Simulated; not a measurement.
# How the smallest direct gap on the k points sampled of InAgO2 (R-3m, No. 166) moves with the method

No measured value is used here.

| level (code) | value (eV) |
|---|---|
| LDA | 1.00 |
| PBE+SOC | 1.07 |
| PBEsol+SOC | 0.99 |
| r²SCAN+SOC | 1.52 |
| PBE0 | 3.29 |

At these levels the smallest gap is indirect and lower: LDA 0.29, PBE+SOC 0.36, PBEsol+SOC 0.28, r²SCAN+SOC 0.75, PBE0 2.36 eV. Computed values are for a static lattice. Levels without +SOC have no spin–orbit coupling; where heavier elements are present it shifts gaps, mostly down, and can invert bands.  Values are at the measured cell. Cutoffs and k meshes differ between the levels. The program's density-functional and Hartree–Fock values are scalar-relativistic unless marked +SOC, with PAW data made under PBE.

The program is a quantum-chemistry and plane-wave code.
